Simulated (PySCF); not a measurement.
# C₃H₃F₃: core binding energies at several levels of theory, part 3 of 4

PySCF 2.14.0. Atoms count from 0. The steps go on from the part before.

## (7) Core holes by ΔSCF: HF, X2C

What the job is given:

```
{"job": {"kind": "xps", "xc": "HF"}, "charge": 0, "multiplicity": 1}
F      1.836772    -0.021142    -0.644172
C      0.830007    -0.108100     0.246780
C     -0.357063     0.822143     0.064604
C     -0.475492    -0.628652    -0.220222
F     -0.593704    -1.036503    -1.482025
F     -1.195569    -1.401152     0.598588
H      1.160962    -0.351575     1.262448
H     -0.839640     1.234116     0.954320
H     -0.310671     1.474037    -0.812167
```

Method: delta-SCF UKS HF, pcX-2 on the ionised atom, pcseg-1 elsewhere, spin-free X2C.

Log:

```text
ground state, core basis on atom 0 (F), 130 functions
  cycle   1  E = -413.68828262  |g| = 8.64e-01
  cycle   2  E = -413.80227918  |g| = 5.38e-01
  cycle   3  E = -413.85108180  |g| = 7.16e-02
  cycle   4  E = -413.85263944  |g| = 2.04e-02
  cycle   5  E = -413.85277629  |g| = 4.71e-03
  cycle   6  E = -413.85278636  |g| = 1.48e-03
  cycle   7  E = -413.85278736  |g| = 5.22e-04
  cycle   8  E = -413.85278746  |g| = 1.41e-04
  E(ground) = -413.85278746 Eh
hole in F 1s of atom 0
  cycle   1  E = -387.51441502  |g| = 2.56e+00
  cycle   2  E = -388.17747948  |g| = 1.17e+00
  cycle   3  E = -388.39972188  |g| = 8.56e-02
  cycle   4  E = -388.40166564  |g| = 1.96e-02
  cycle   5  E = -388.40189010  |g| = 9.97e-03
  cycle   6  E = -388.40195578  |g| = 3.56e-03
  cycle   7  E = -388.40196468  |g| = 1.19e-03
  cycle   8  E = -388.40196595  |g| = 4.45e-04
  E(ion) = -388.40196595 Eh   <S^2> = 0.7615   hole on atom = 1.000   binding energy = 692.552 eV
ground state, core basis on atom 1 (C), 130 functions
  cycle   1  E = -413.80609376  |g| = 6.13e-02
  cycle   2  E = -413.80648859  |g| = 3.52e-02
  cycle   3  E = -413.80667564  |g| = 3.66e-03
  cycle   4  E = -413.80667944  |g| = 7.59e-04
  cycle   5  E = -413.80667968  |g| = 3.79e-04
  E(ground) = -413.80667968 Eh
hole in C 1s of atom 1
  cycle   1  E = -402.45403467  |g| = 1.49e+00
  cycle   2  E = -402.77178374  |g| = 8.49e-01
  cycle   3  E = -402.99227973  |g| = 1.51e-01
  cycle   4  E = -403.00056607  |g| = 4.56e-02
  cycle   5  E = -403.00163408  |g| = 1.98e-02
  cycle   6  E = -403.00227641  |g| = 1.25e-02
  cycle   7  E = -403.00268968  |g| = 6.27e-03
  cycle   8  E = -403.00280440  |g| = 2.51e-03
  cycle   9  E = -403.00281705  |g| = 1.15e-03
  cycle  10  E = -403.00281903  |g| = 6.05e-04
  cycle  11  E = -403.00281977  |g| = 2.73e-04
  E(ion) = -403.00281977 Eh   <S^2> = 0.8021   hole on atom = 1.000   binding energy = 293.988 eV
ground state, core basis on atom 2 (C), 130 functions
  cycle   1  E = -413.80132530  |g| = 3.03e-02
  cycle   2  E = -413.80146148  |g| = 5.92e-03
  cycle   3  E = -413.80147134  |g| = 2.53e-03
  cycle   4  E = -413.80147303  |g| = 5.50e-04
  cycle   5  E = -413.80147320  |g| = 2.01e-04
  E(ground) = -413.80147320 Eh
hole in C 1s of atom 2
  cycle   1  E = -402.52820741  |g| = 1.50e+00
  cycle   2  E = -402.87194915  |g| = 7.87e-01
  cycle   3  E = -403.07067923  |g| = 1.17e-01
  cycle   4  E = -403.07607611  |g| = 3.16e-02
  cycle   5  E = -403.07669904  |g| = 1.72e-02
  cycle   6  E = -403.07718313  |g| = 9.95e-03
  cycle   7  E = -403.07742781  |g| = 4.13e-03
  cycle   8  E = -403.07747355  |g| = 1.32e-03
  cycle   9  E = -403.07747727  |g| = 4.40e-04
  E(ion) = -403.07747727 Eh   <S^2> = 0.7904   hole on atom = 1.000   binding energy = 291.815 eV
ground state, core basis on atom 3 (C), 130 functions
  cycle   1  E = -413.81187070  |g| = 4.15e-02
  cycle   2  E = -413.81213385  |g| = 9.52e-03
  cycle   3  E = -413.81215272  |g| = 4.27e-03
  cycle   4  E = -413.81215653  |g| = 6.81e-04
  cycle   5  E = -413.81215674  |g| = 3.00e-04
  E(ground) = -413.81215674 Eh
hole in C 1s of atom 3
  cycle   1  E = -402.38214321  |g| = 1.49e+00
  cycle   2  E = -402.67114127  |g| = 9.05e-01
  cycle   3  E = -402.91213433  |g| = 1.73e-01
  cycle   4  E = -402.92295724  |g| = 4.76e-02
  cycle   5  E = -402.92420235  |g| = 2.13e-02
  cycle   6  E = -402.92489495  |g| = 1.33e-02
  cycle   7  E = -402.92533332  |g| = 7.43e-03
  cycle   8  E = -402.92548896  |g| = 2.83e-03
  cycle   9  E = -402.92550506  |g| = 1.03e-03
  cycle  10  E = -402.92550640  |g| = 5.16e-04
  cycle  11  E = -402.92550693  |g| = 2.34e-04
  E(ion) = -402.92550693 Eh   <S^2> = 0.8046   hole on atom = 1.000   binding energy = 296.241 eV
ground state, core basis on atom 4 (F), 130 functions
  cycle   1  E = -413.85264430  |g| = 4.15e-02
  cycle   2  E = -413.85277665  |g| = 1.05e-02
  cycle   3  E = -413.85279321  |g| = 5.45e-03
  cycle   4  E = -413.85279783  |g| = 8.18e-04
  cycle   5  E = -413.85279819  |g| = 2.49e-04
  E(ground) = -413.85279819 Eh
hole in F 1s of atom 4
  cycle   1  E = -387.49880916  |g| = 2.56e+00
  cycle   2  E = -388.15842573  |g| = 1.16e+00
  cycle   3  E = -388.38090721  |g| = 9.07e-02
  cycle   4  E = -388.38304939  |g| = 2.48e-02
  cycle   5  E = -388.38331455  |g| = 1.19e-02
  cycle   6  E = -388.38340568  |g| = 3.75e-03
  cycle   7  E = -388.38341654  |g| = 1.24e-03
  cycle   8  E = -388.38341812  |g| = 5.00e-04
  cycle   9  E = -388.38341850  |g| = 2.20e-04
  E(ion) = -388.38341850 Eh   <S^2> = 0.7616   hole on atom = 1.000   binding energy = 693.057 eV
ground state, core basis on atom 5 (F), 130 functions
  cycle   1  E = -413.85176656  |g| = 6.70e-02
  cycle   2  E = -413.85214051  |g| = 3.60e-02
  cycle   3  E = -413.85233079  |g| = 4.18e-03
  cycle   4  E = -413.85233407  |g| = 6.07e-04
  cycle   5  E = -413.85233419  |g| = 2.81e-04
  E(ground) = -413.85233419 Eh
hole in F 1s of atom 5
  cycle   1  E = -387.49642766  |g| = 2.56e+00
  cycle   2  E = -388.15467137  |g| = 1.17e+00
  cycle   3  E = -388.37971031  |g| = 9.16e-02
  cycle   4  E = -388.38191659  |g| = 2.52e-02
  cycle   5  E = -388.38219035  |g| = 1.19e-02
  cycle   6  E = -388.38228383  |g| = 3.88e-03
  cycle   7  E = -388.38229516  |g| = 1.30e-03
  cycle   8  E = -388.38229688  |g| = 5.37e-04
  cycle   9  E = -388.38229732  |g| = 2.56e-04
  E(ion) = -388.38229732 Eh   <S^2> = 0.7617   hole on atom = 1.000   binding energy = 693.075 eV
```

It took 16 s on 1 thread of Arm Neoverse V2, shared host; peak memory 0.5 GiB.

Binding energies by hole, beside the orbital energy of the ground state; the difference holds orbital relaxation and, for a density functional, its self-interaction error:

| hole | stands for | environment | ΔSCF (eV) | −ε (eV) | ⟨S²⟩ |
| --- | --- | --- | --- | --- | --- |
| F1s on F0 | F0 | fluorine on an sp3 carbon | 692.55 | 716.7 | 0.762 |
| C1s on C1 | C1 | three-membered-ring carbon bearing a halogen | 293.99 | 308.9 | 0.802 |
| C1s on C2 | C2 | three-membered-ring carbon | 291.81 | 306.8 | 0.790 |
| C1s on C3 | C3 | three-membered-ring carbon bearing a halogen | 296.24 | 311.0 | 0.805 |
| F1s on F4 | F4 | fluorine of a CF2 group | 693.06 | 717.1 | 0.762 |
| F1s on F5 | F5 | fluorine of a CF2 group | 693.08 | 717.2 | 0.762 |

## (8) X-ray photoelectron lines: SCAN, X2C

Settings changed since step 7:

```diff
@@ -1,2 +1,2 @@
-{"job": {"kind": "xps", "xc": "HF"}, "charge": 0, "multiplicity": 1}
+{"job": {"kind": "xps", "basis": "pcX-1"}, "charge": 0, "multiplicity": 1}
 F      1.836772    -0.021142    -0.644172
```

With the program's defaults for keys left out, this is: delta-SCF UKS SCAN, pcX-1 on the ionised atom, pcseg-1 elsewhere, spin-free X2C.

Log:

```text
ground state, core basis on atom 0 (F), 109 functions
  cycle   1  E = -415.59744009  |g| = 7.52e-01
  cycle   2  E = -415.44667302  |g| = 1.25e+00
  cycle   3  E = -415.68217481  |g| = 1.17e-01
  cycle   4  E = -415.68485933  |g| = 4.14e-02
  cycle   5  E = -415.68523633  |g| = 1.02e-02
  cycle   6  E = -415.68525829  |g| = 3.73e-03
  cycle   7  E = -415.68525736  |g| = 1.16e-03
  cycle   8  E = -415.68525810  |g| = 4.76e-04
  E(ground) = -415.68218498 Eh
hole in F 1s of atom 0
  cycle   1  E = -389.32611880  |g| = 2.57e+00
  cycle   2  E = -388.84193552  |g| = 2.30e+00
  cycle   3  E = -389.99232407  |g| = 6.78e-01
  cycle   4  E = -390.14019617  |g| = 3.71e-01
  cycle   5  E = -390.19174644  |g| = 9.42e-02
  cycle   6  E = -390.19387682  |g| = 4.53e-02
  cycle   7  E = -390.19465655  |g| = 5.70e-03
  cycle   8  E = -390.19466776  |g| = 3.21e-03
  cycle   9  E = -390.19467149  |g| = 1.20e-03
  cycle  10  E = -390.19467199  |g| = 3.01e-04
  E(ion) = -390.19748670 Eh   <S^2> = 0.7566   hole on atom = 1.000   binding energy = 693.474 eV
ground state, core basis on atom 1 (C), 109 functions
  cycle   1  E = -415.68820031  |g| = 3.70e-02
  cycle   2  E = -415.68803442  |g| = 4.34e-02
  cycle   3  E = -415.68843179  |g| = 5.91e-03
  cycle   4  E = -415.68843915  |g| = 2.98e-03
  cycle   5  E = -415.68844021  |g| = 5.82e-04
  cycle   6  E = -415.68844138  |g| = 1.76e-04
  E(ground) = -415.68347054 Eh
hole in C 1s of atom 1
  cycle   1  E = -404.33822604  |g| = 1.51e+00
  cycle   2  E = -403.28736261  |g| = 2.13e+00
  cycle   3  E = -404.80299697  |g| = 4.98e-01
  cycle   4  E = -404.86086367  |g| = 2.88e-01
  cycle   5  E = -404.88579409  |g| = 6.82e-02
  cycle   6  E = -404.88754420  |g| = 2.01e-02
  cycle   7  E = -404.88773175  |g| = 5.92e-03
  cycle   8  E = -404.88774699  |g| = 4.20e-03
  cycle   9  E = -404.88775571  |g| = 1.46e-03
  cycle  10  E = -404.88775691  |g| = 8.34e-04
  cycle  11  E = -404.88775803  |g| = 2.70e-04
  E(ion) = -404.88404146 Eh   <S^2> = 0.7724   hole on atom = 1.000   binding energy = 293.867 eV
ground state, core basis on atom 2 (C), 109 functions
  cycle   1  E = -415.68825971  |g| = 4.64e-02
  cycle   2  E = -415.68780474  |g| = 6.32e-02
  cycle   3  E = -415.68870338  |g| = 4.29e-03
  cycle   4  E = -415.68870398  |g| = 3.63e-03
  cycle   5  E = -415.68870894  |g| = 5.71e-04
  cycle   6  E = -415.68870656  |g| = 1.29e-04
  E(ground) = -415.68430432 Eh
hole in C 1s of atom 2
  cycle   1  E = -404.41124695  |g| = 1.51e+00
  cycle   2  E = -403.58822464  |g| = 1.93e+00
  cycle   3  E = -404.87905591  |g| = 4.92e-01
  cycle   4  E = -404.93548764  |g| = 3.08e-01
  cycle   5  E = -404.96407190  |g| = 6.21e-02
  cycle   6  E = -404.96540036  |g| = 2.03e-02
  cycle   7  E = -404.96556838  |g| = 5.83e-03
  cycle   8  E = -404.96557910  |g| = 3.67e-03
  cycle   9  E = -404.96558659  |g| = 9.48e-04
  cycle  10  E = -404.96558650  |g| = 7.13e-04
  cycle  11  E = -404.96558737  |g| = 2.64e-04
  E(ion) = -404.96132978 Eh   <S^2> = 0.7693   hole on atom = 1.000   binding energy = 291.787 eV
ground state, core basis on atom 3 (C), 109 functions
  cycle   1  E = -415.68634033  |g| = 4.79e-02
  cycle   2  E = -415.68583366  |g| = 6.61e-02
  cycle   3  E = -415.68680098  |g| = 4.39e-03
  cycle   4  E = -415.68680382  |g| = 3.54e-03
  cycle   5  E = -415.68680557  |g| = 6.55e-04
  cycle   6  E = -415.68680632  |g| = 1.67e-04
  E(ground) = -415.68181322 Eh
hole in C 1s of atom 3
  cycle   1  E = -404.26468182  |g| = 1.51e+00
  cycle   2  E = -402.61770505  |g| = 2.50e+00
  cycle   3  E = -404.70565967  |g| = 5.46e-01
  cycle   4  E = -404.75905767  |g| = 3.94e-01
  cycle   5  E = -404.80575966  |g| = 9.77e-02
  cycle   6  E = -404.80894368  |g| = 2.74e-02
  cycle   7  E = -404.80920941  |g| = 1.04e-02
  cycle   8  E = -404.80924723  |g| = 4.57e-03
  cycle   9  E = -404.80925837  |g| = 1.11e-03
  cycle  10  E = -404.80926049  |g| = 4.13e-04
  E(ion) = -404.80625986 Eh   <S^2> = 0.7711   hole on atom = 1.000   binding energy = 295.939 eV
ground state, core basis on atom 4 (F), 109 functions
  cycle   1  E = -415.68567992  |g| = 4.56e-02
  cycle   2  E = -415.68538291  |g| = 5.26e-02
  cycle   3  E = -415.68594016  |g| = 1.14e-02
  cycle   4  E = -415.68595623  |g| = 5.21e-03
  cycle   5  E = -415.68596003  |g| = 7.25e-04
  cycle   6  E = -415.68596060  |g| = 2.09e-04
  E(ground) = -415.68292681 Eh
hole in F 1s of atom 4
  cycle   1  E = -389.31058710  |g| = 2.57e+00
  cycle   2  E = -388.92201898  |g| = 2.27e+00
  cycle   3  E = -390.01285909  |g| = 6.37e-01
  cycle   4  E = -390.12436977  |g| = 3.81e-01
  cycle   5  E = -390.17626893  |g| = 8.08e-02
  cycle   6  E = -390.17787270  |g| = 4.04e-02
  cycle   7  E = -390.17855345  |g| = 4.69e-03
  cycle   8  E = -390.17856004  |g| = 2.08e-03
  cycle   9  E = -390.17856152  |g| = 4.46e-04
  E(ion) = -390.18145506 Eh   <S^2> = 0.7567   hole on atom = 1.000   binding energy = 693.930 eV
ground state, core basis on atom 5 (F), 109 functions
  cycle   1  E = -415.68601335  |g| = 3.94e-02
  cycle   2  E = -415.68583137  |g| = 4.27e-02
  cycle   3  E = -415.68608166  |g| = 1.40e-02
  cycle   4  E = -415.68610954  |g| = 2.11e-03
  cycle   5  E = -415.68611352  |g| = 3.30e-04
  E(ground) = -415.68295524 Eh
hole in F 1s of atom 5
  cycle   1  E = -389.31061505  |g| = 2.57e+00
  cycle   2  E = -388.82172153  |g| = 2.32e+00
  cycle   3  E = -389.95825221  |g| = 7.24e-01
  cycle   4  E = -390.11958233  |g| = 4.05e-01
  cycle   5  E = -390.17528029  |g| = 9.55e-02
  cycle   6  E = -390.17777881  |g| = 4.38e-02
  cycle   7  E = -390.17858111  |g| = 4.66e-03
  cycle   8  E = -390.17858821  |g| = 2.55e-03
  cycle   9  E = -390.17859073  |g| = 5.83e-04
  cycle  10  E = -390.17859106  |g| = 3.04e-04
  E(ion) = -390.18228722 Eh   <S^2> = 0.7568   hole on atom = 1.000   binding energy = 693.909 eV
```

It took 20 s on 1 thread of Arm Neoverse V2, shared host; peak memory 0.5 GiB.

Binding energies by hole, beside the orbital energy of the ground state; the difference holds orbital relaxation and, for a density functional, its self-interaction error:

| hole | stands for | environment | ΔSCF (eV) | −ε (eV) | ⟨S²⟩ |
| --- | --- | --- | --- | --- | --- |
| F1s on F0 | F0 | fluorine on an sp3 carbon | 693.47 | 666.8 | 0.757 |
| C1s on C1 | C1 | three-membered-ring carbon bearing a halogen | 293.87 | 276.5 | 0.772 |
| C1s on C2 | C2 | three-membered-ring carbon | 291.79 | 274.5 | 0.769 |
| C1s on C3 | C3 | three-membered-ring carbon bearing a halogen | 295.94 | 278.4 | 0.771 |
| F1s on F4 | F4 | fluorine of a CF2 group | 693.93 | 667.2 | 0.757 |
| F1s on F5 | F5 | fluorine of a CF2 group | 693.91 | 667.2 | 0.757 |

(Continued in part 4 of 4.)
